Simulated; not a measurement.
Born–Oppenheimer molecular dynamics of BH8NSi (11 atoms, charge 0, multiplicity 1). It starts at the highest image of a converged band. Of that band: The profile has 2 maxima (images 2, 5) with wells between them (image 3): this band takes more than one step, which may be the mechanism or a detour left from its start path. Neighbouring images differ by up to 1.7 eV, so the band resolves the path poorly. A vibrational analysis at the climbing image gives one clearly imaginary mode, 1434i cm⁻¹: a first-order saddle point.

Theory: RKS B3LYP-D4/6-31G* in the program.

```json
{"ensemble": "NVE (velocity Verlet)", "time step": "0.5 fs", "steps asked": "200", "starting velocities drawn for": "300 K", "seed": "10217"}
```

Frames 5 fs apart, positions in Å, forces in eV/Å.

Velocities at 35 fs (Å/ps):

```
B 0.52 -4.86 0.34
H 27.92 31.29 -3.14
H -3.31 -6.90 16.61
H -8.12 18.86 11.21
N -0.11 -8.18 7.65
H 10.60 17.24 -3.62
Si 1.36 4.17 -1.69
H -13.02 -10.15 -1.43
H 7.82 -26.46 -4.03
H 5.49 -7.37 -4.97
H -69.46 33.05 -73.54
```

```xyz
11
Properties=species:S:1:pos:R:3:forces:R:3 time_fs=35 energy_less_start_eV=-0.600 T=816
B 0.250 -0.367 -0.075 0.30 0.71 1.13
H 0.501 0.808 0.259 -0.38 -0.95 0.16
H 1.276 -1.029 -0.145 -0.27 0.10 -0.53
H -0.650 -0.482 -0.854 0.10 -0.24 -0.23
N -0.413 -1.529 1.345 5.07 -0.04 -1.61
H -0.488 -2.180 0.593 -1.35 -0.71 -0.63
Si 1.191 -2.272 2.014 -0.69 1.47 0.52
H 1.613 -3.276 1.007 -0.02 0.11 0.08
H 2.225 -1.181 2.298 -0.59 -0.68 -0.26
H 0.867 -2.941 3.308 0.03 -0.06 -0.09
H -1.230 -1.416 1.844 -2.20 0.29 1.44
11
Properties=species:S:1:pos:R:3:forces:R:3 time_fs=40 energy_less_start_eV=-0.081 T=371
B 0.258 -0.377 -0.059 0.22 0.85 0.91
H 0.576 0.790 0.253 -0.50 -0.94 0.31
H 1.244 -1.059 -0.140 0.13 -0.10 -0.76
H -0.677 -0.425 -0.825 0.27 -0.35 -0.02
N -0.399 -1.565 1.375 -2.49 0.65 -2.83
H -0.554 -2.163 0.523 0.13 0.31 1.08
Si 1.193 -2.249 2.008 -2.15 -1.09 0.29
H 1.544 -3.299 1.014 0.02 0.27 0.03
H 2.242 -1.327 2.257 0.74 1.04 0.05
H 0.900 -2.977 3.275 0.02 0.11 0.05
H -1.477 -1.277 1.540 3.60 -0.74 0.89
11
Properties=species:S:1:pos:R:3:forces:R:3 time_fs=45 energy_less_start_eV=-0.363 T=612
B 0.269 -0.379 -0.026 0.00 -2.38 -0.65
H 0.564 0.648 0.349 0.24 1.57 1.12
H 1.222 -1.097 -0.301 -0.16 0.30 -0.22
H -0.651 -0.444 -0.804 -0.01 -0.05 0.09
N -0.398 -1.594 1.363 3.84 -0.31 -2.07
H -0.621 -2.166 0.581 0.06 -1.21 -0.76
Si 1.179 -2.231 2.005 -0.50 0.04 0.44
H 1.481 -3.270 1.019 0.15 -0.06 -0.31
H 2.352 -1.307 2.211 -0.70 -0.03 -0.15
H 0.936 -2.990 3.255 -0.06 0.20 0.25
H -1.247 -1.186 1.483 -2.84 1.93 2.25
11
Properties=species:S:1:pos:R:3:forces:R:3 time_fs=50 energy_less_start_eV=-0.623 T=837
B 0.284 -0.416 0.001 0.23 0.44 0.69
H 0.560 0.697 0.625 -0.41 -1.69 -0.84
H 1.180 -1.073 -0.511 0.14 0.34 0.51
H -0.632 -0.470 -0.768 -0.37 0.45 0.06
N -0.369 -1.613 1.317 -1.59 2.39 -0.51
H -0.677 -2.326 0.609 -0.49 1.03 1.25
Si 1.161 -2.215 2.005 0.69 -0.47 0.08
H 1.453 -3.243 0.971 0.17 0.05 0.14
H 2.335 -1.263 2.139 -0.81 -0.19 -0.02
H 0.959 -2.954 3.287 -0.08 0.25 0.05
H -1.176 -0.965 1.786 2.51 -2.61 -1.42
11
Properties=species:S:1:pos:R:3:forces:R:3 time_fs=55 energy_less_start_eV=-0.944 T=1110
B 0.298 -0.452 0.038 -1.79 -0.89 -0.70
H 0.489 0.458 0.761 0.40 0.66 0.10
H 1.170 -0.978 -0.613 0.36 -0.10 0.61
H -0.677 -0.400 -0.707 0.21 0.42 0.30
N -0.348 -1.601 1.256 3.00 -0.24 -1.36
H -0.860 -2.348 0.827 -0.83 -0.24 -0.01
Si 1.146 -2.204 2.005 0.26 -2.15 -0.94
H 1.467 -3.212 0.953 0.31 -0.13 0.44
H 2.170 -1.226 2.066 0.73 1.04 0.23
H 0.962 -2.862 3.333 -0.19 0.14 -0.05
H -0.774 -1.111 1.966 -2.45 1.49 1.37
11
Properties=species:S:1:pos:R:3:forces:R:3 time_fs=60 energy_less_start_eV=-0.533 T=758
B 0.279 -0.502 0.062 -1.11 0.69 0.12
H 0.501 0.330 0.904 0.47 0.62 -0.42
H 1.231 -0.902 -0.576 -0.14 -0.36 0.37
H -0.693 -0.235 -0.595 0.02 0.09 -0.29
N -0.302 -1.589 1.191 -3.56 -0.60 3.94
H -1.121 -2.294 1.094 1.91 0.98 -0.81
Si 1.137 -2.207 1.999 2.14 -0.20 -0.45
H 1.556 -3.219 1.025 0.43 -0.45 0.18
H 2.096 -1.029 2.041 -0.47 -0.73 0.22
H 0.920 -2.739 3.371 -0.26 -0.05 -0.05
H -0.705 -1.123 2.124 0.59 0.01 -2.82
11
Properties=species:S:1:pos:R:3:forces:R:3 time_fs=65 energy_less_start_eV=-0.581 T=798
B 0.235 -0.539 0.086 0.50 2.59 0.64
H 0.610 0.359 0.970 -0.29 -0.60 -1.29
H 1.261 -0.906 -0.455 -0.47 -0.35 -0.21
H -0.691 -0.054 -0.533 0.18 -0.50 -0.25
N -0.295 -1.587 1.175 0.53 -0.27 0.62
H -1.103 -2.142 1.163 -1.36 -1.94 -1.44
Si 1.143 -2.215 1.989 1.76 -0.28 0.28
H 1.730 -3.309 1.152 -0.15 0.19 0.33
H 1.953 -0.959 2.068 0.06 -0.66 0.13
H 0.819 -2.626 3.392 -0.14 -0.21 -0.26
H -0.614 -1.000 1.887 -0.63 2.04 1.46
11
Properties=species:S:1:pos:R:3:forces:R:3 time_fs=70 energy_less_start_eV=-0.370 T=619
B 0.201 -0.525 0.119 1.10 0.48 -1.79
H 0.678 0.304 0.787 0.28 1.08 0.85
H 1.196 -0.995 -0.391 -0.20 -0.25 -0.84
H -0.659 0.018 -0.534 -0.17 -0.64 -0.22
N -0.303 -1.585 1.183 -3.04 1.38 1.50
H -1.139 -2.221 0.945 1.57 1.33 0.49
Si 1.164 -2.226 1.981 -0.49 -0.85 0.99
H 1.879 -3.368 1.343 -0.33 0.27 -0.14
H 1.848 -0.998 2.130 1.16 0.84 0.13
H 0.686 -2.565 3.359 0.15 -0.41 -0.14
H -0.602 -0.678 1.770 -0.02 -3.23 -0.85
11
Properties=species:S:1:pos:R:3:forces:R:3 time_fs=75 energy_less_start_eV=-0.507 T=734
B 0.194 -0.495 0.118 2.27 0.31 -1.63
H 0.775 0.414 0.722 -0.48 -0.41 0.05
H 1.070 -1.132 -0.496 -0.25 0.33 -0.18
H -0.669 -0.052 -0.585 -0.44 -0.26 0.00
N -0.342 -1.572 1.208 3.13 -0.17 -0.78
H -0.989 -2.145 0.765 -1.78 -1.32 -0.69
Si 1.182 -2.240 1.982 -0.58 1.97 1.65
H 1.958 -3.377 1.497 -0.15 -0.19 -0.74
H 1.952 -0.938 2.211 -0.18 -1.06 -0.23
H 0.586 -2.598 3.297 0.31 -0.37 0.15
H -0.693 -0.778 1.633 -1.84 1.17 2.39
11
Properties=species:S:1:pos:R:3:forces:R:3 time_fs=80 energy_less_start_eV=-0.693 T=896
B 0.229 -0.461 0.080 -0.33 -0.08 -0.82
H 0.790 0.473 0.691 -0.37 -0.71 -0.50
H 0.902 -1.203 -0.647 0.39 0.35 0.41
H -0.756 -0.183 -0.624 0.37 0.27 0.56
N -0.360 -1.558 1.222 -1.94 1.47 -0.43
H -0.997 -2.157 0.595 1.23 0.86 1.60
Si 1.195 -2.241 1.996 -1.24 0.28 1.12
H 1.986 -3.405 1.493 -0.50 0.31 -0.59
H 2.050 -1.064 2.249 -0.02 -0.12 -0.09
H 0.558 -2.714 3.264 0.43 -0.08 0.14
H -1.021 -0.886 1.849 1.99 -2.54 -1.40
11
Properties=species:S:1:pos:R:3:forces:R:3 time_fs=85 energy_less_start_eV=-0.719 T=918
B 0.256 -0.431 0.022 -2.38 -1.23 -0.53
H 0.752 0.431 0.587 0.87 1.14 0.51
H 0.820 -1.201 -0.714 0.79 -0.14 0.37
H -0.784 -0.249 -0.560 -0.05 0.82 -0.15
N -0.386 -1.521 1.229 3.56 -0.49 0.40
H -0.864 -2.123 0.627 -0.51 -1.79 -1.58
Si 1.196 -2.240 2.019 -1.79 -0.93 -0.14
H 1.906 -3.373 1.349 -0.43 0.29 -0.36
H 2.159 -1.208 2.270 0.35 0.80 0.17
H 0.626 -2.849 3.263 0.26 0.20 0.08
H -1.079 -1.423 1.931 -0.65 1.33 1.22
11
Properties=species:S:1:pos:R:3:forces:R:3 time_fs=90 energy_less_start_eV=-0.486 T=718
B 0.241 -0.419 -0.042 -0.36 1.18 0.98
H 0.844 0.532 0.534 -0.48 -0.98 -0.55
H 0.902 -1.215 -0.690 -0.02 0.12 0.33
H -0.817 -0.140 -0.524 0.03 0.32 -0.45
N -0.378 -1.506 1.241 -0.15 -4.14 0.99
H -0.714 -2.272 0.543 0.74 1.42 1.43
Si 1.185 -2.244 2.041 0.20 0.61 -0.64
H 1.728 -3.275 1.120 -0.09 0.07 -0.01
H 2.302 -1.218 2.317 -1.03 -0.54 -0.13
H 0.754 -2.943 3.284 -0.03 0.17 0.06
H -1.097 -1.690 2.058 1.18 1.77 -2.01
```

Of the whole run (100 fs, mean temperature of the second half 829 K): The conserved energy stayed within 0.52 meV per atom of its start (net change 0.023 meV per atom), so the integration is sound. The kinetic energy rose, since the run started high on the potential surface and went downhill. A run of 0.1 ps of so small a system gives no equilibrium averages. The orbitals stay closed-shell, which can raise the energy where a bond breaks towards radicals; this wasn't checked here.

Time of the run: 13 min on 1 thread of Arm Neoverse N1 (shared host), peak memory 0.12 GiB.
